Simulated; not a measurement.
System: C4H9O, net charge 0, doublet state. It need not be the lowest isomer of its formula. 
Coordinates optimised at B3LYP-D3(BJ)/def2-TZVP:
```xyz
14

C     -0.0533     1.5629     0.2198
C     -0.4098     0.0848     0.2593
C     -1.7178    -0.2287    -0.4400
O      0.6073    -0.6907    -0.3997
C      1.7538    -0.8813     0.2902
H      0.9124     1.7403     0.6935
H     -0.8098     2.1496     0.7440
H      0.0008     1.9095    -0.8139
H     -0.4591    -0.2531     1.3023
H     -1.6641     0.0657    -1.4896
H     -1.9352    -1.2957    -0.3915
H     -2.5378     0.3162     0.0299
H      2.4804    -1.4899    -0.2260
H      1.7165    -0.8427     1.3739
```
Charge 0, spin multiplicity 2.


Quantity: enthalpy of formation at 298 K (from the atomisation energy, B3LYP-D3(BJ)/def2-TZVP harmonic zero-point and thermal terms from the program, and the atoms' enthalpies of formation in the G2/97 table; no spin-orbit terms, and no core term in the frozen-core levels), in kcal/mol. Correlated levels leave the core frozen unless marked. Open shells are spin-unrestricted. Spin-orbit coupling is left out. No relativistic terms. The coupled-cluster limit lacks core correlation, which all-electron functionals hold. Basis-set limits of correlation are two-point, X^-3; Hartree-Fock from the larger set.

| level | program | enthalpy of formation at 298 K (kcal/mol) |
|---|---|---|
| HF/STO-3G | unnamed code | 103.9 |
| HF/6-31G* | unnamed code | 318.1 |
| PBE0/def2-TZVPD | unnamed code | -19.6 |
| MP2/cc-pVDZ | unnamed code | 63.8 |
| SCS-MP2/6-31G | unnamed code | 165.8 |

Task: What does CCSD(T)/CBS(cc-pVTZ,cc-pVQZ) give?

Result: -14.3 kcal/mol
